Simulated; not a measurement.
**Interaction energy ladder**

The pair of CH3F (SMILES CF, atoms 1–5) and OCS (SMILES O=C=S, atoms 6–8), both closed shells, in one local arrangement (a lower one may exist), relaxed at PBE0-D4/def2-TZVP:

```
8
angstrom
C -0.0299 0.0600 -1.4889
F 0.2917 0.9065 -0.4497
H -0.8401 0.5046 -2.0706
H -0.3483 -0.8999 -1.0771
H 0.8509 -0.0776 -2.1197
O 0.4306 1.0196 2.7011
C 0.0687 -0.0369 2.4256
S -0.4235 -1.4764 2.0793
```

Computed with an electronic-structure code (basis: def2-TZVPPD, with def2-QZVPPD for the basis limit); correlated methods freeze the cores. B3LYP uses VWN-RPA correlation. Extrapolation: Hartree–Fock as exp(−7.88 √X), correlation as X^−2.97. Interaction energies count from these two fragments, frozen as in the pair, with the counterpoise correction; negative means bound.

(1) What is the interaction energy by CCSD(T) at an estimated basis limit (MP2 extrapolated from triple and quadruple zeta, plus CCSD(T) − MP2 in triple zeta)? (An estimate is asked for; the value comes from the calculation.)

(2) Which atoms make the shortest contact between the fragments?

The T1 diagnostic stays at or below 0.020.

## Answers

(1) By the calculation: -1.51 kcal/mol. Hartree–Fock alone gives 0.18 kcal/mol at the basis limit, so without correlation the pair would not bind at this distance. It counts from the two fragments frozen as in the pair.

The same quantity by other methods in triple zeta, and each one's difference from that estimate:
| method | E_int (kcal/mol) | difference |
| --- | --- | --- |
| PBE-D4 | -1.54 | -0.03 |
| revPBE-D4 | -1.24 | 0.28 |
| BLYP-D4 | -1.30 | 0.22 |
| r2SCAN-D4 | -1.51 | 0.00 |
| B97M-V | -1.47 | 0.04 |
| PBE0-D4 | -1.45 | 0.07 |
| B3LYP-D4 | -1.44 | 0.07 |
| HSE06-D4 | -1.43 | 0.08 |
| wB97X-V | -1.59 | -0.08 |
| wB97M-V | -1.51 | 0.00 |
| B2PLYP | -0.61 | 0.90 |
| HF | 0.18 | 1.69 |
| MP2 | -1.37 | 0.14 |
| CCSD | -1.08 | 0.44 |
| CCSD(T) | -1.30 | 0.21 |
Differences are method less estimate.

(2) F2 and C7, 3.03 Å apart.

Basis-set superposition shift (counterpoise-corrected less uncorrected): CCSD(T) 0.46; MP2 0.44; HF 0.04; PBE0-D4 0.05; wB97M-V 0.05 kcal/mol.

For scale, one of the runs: CCSD(T)/def2-TZVPPD, 256 basis functions, launched by `dft run in.yaml --threads 4 --pin off --events-out ev --progress --plain --max-ram 9574MiB`. Time: 2.6 min of wall clock on 4 CPU threads of an Arm Neoverse V1; the host was shared. Peak host memory: 5.9 GiB.
